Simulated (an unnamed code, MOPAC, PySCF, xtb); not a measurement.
Noncovalent pair: C2H2 (SMILES C#C) (first 4 atoms) with C2H2 (SMILES C#C); geometry from B3LYP-D3(BJ)/def2-TZVP, rigid monomers moved along the line of their centres of mass till H4···C6 is 4.83 Å.
(charge 0, multiplicity 1):
```xyz
8

C      0.02740    -0.06385    -1.16162
C     -0.01756     0.00860     0.03286
H      0.06688    -0.12775    -2.22157
H     -0.05589     0.07137     1.09554
C     -0.36293     0.53691     5.96966
C      0.34107    -0.42768     5.88542
H     -0.98748     1.39360     6.04834
H      0.96571    -1.28468     5.81040
```

```
level                                                     interaction energy (kcal/mol)  minus MP2/CBS(aug-cc-pVDZ, aug-cc-pVTZ) + ΔCCSD(T)/aug-cc-pVDZ  cost
--------------------------------------------------------  -----------------------------  --------------------------------------------------------------  ----
PM6                                                                               -0.05                                                            0.19     -
PM7                                                                               -0.13                                                            0.10     -
GFN1-xTB                                                                          -0.08                                                            0.16     -
HF/STO-3G (no counterpoise)                                                       -0.07                                                            0.17     -
HF/6-31G* (no counterpoise)                                                       -0.21                                                            0.02     -
B3LYP/6-31G* (no counterpoise)                                                    -0.17                                                            0.07     -
B3LYP/6-311+G** (no counterpoise)                                                 -0.19                                                            0.05     -
B3LYP-D3(BJ)/def2-TZVPPD                                                          -0.23                                                            0.00    ×1
B3LYP-D4/def2-TZVPPD                                                              -0.23                                                            0.01    ×1
M06-2X/6-31G* (no counterpoise)                                                   -0.20                                                            0.04     -
wB97X-V/def2-TZVPPD                                                               -0.24                                                            0.00    ×3
MP2/6-31G*                                                                        -0.18                                                            0.05     -
MP2/aug-cc-pVTZ                                                                   -0.24                                                           -0.01    ×1
MP2/CBS(aug-cc-pVDZ, aug-cc-pVTZ) + ΔCCSD(T)/aug-cc-pVDZ                          -0.24                                                            0.00    ×8
```

 The comparison column counts from a level with limits of its own.

The rows run from -0.24 (MP2/aug-cc-pVTZ) to -0.05 kcal/mol (PM6).

Counterpoise-corrected where a basis set is named; no monomer relaxation. Rows marked so take none.

Correlated levels freeze the cores. CBS: X⁻³ extrapolation of the correlation energy, Hartree–Fock from the larger set. Rows in 6-311+G**, 6-31G*, STO-3G carry no dispersion term and start afresh at each structure (6-31G* with six Cartesian d functions). MP2/6-31G* freezes PySCF's default core. The state that PM6, PM7 reach isn't checked; PM7 holds dispersion and hydrogen-bond terms.

The values were computed with the unnamed code with Gaussian orbitals; MOPAC for PM6, PM7 (differences of heats of formation); PySCF for 6-311+G** rows, 6-31G* rows, STO-3G rows, the dispersion terms; xtb for the GFN methods. Each number belongs to the level named beside it.

Costs are rough ratios of core time to PBE/def2-TZVPPD (about 4 s over the structures, on one shared machine); a dash marks a level with no comparable run of its own.
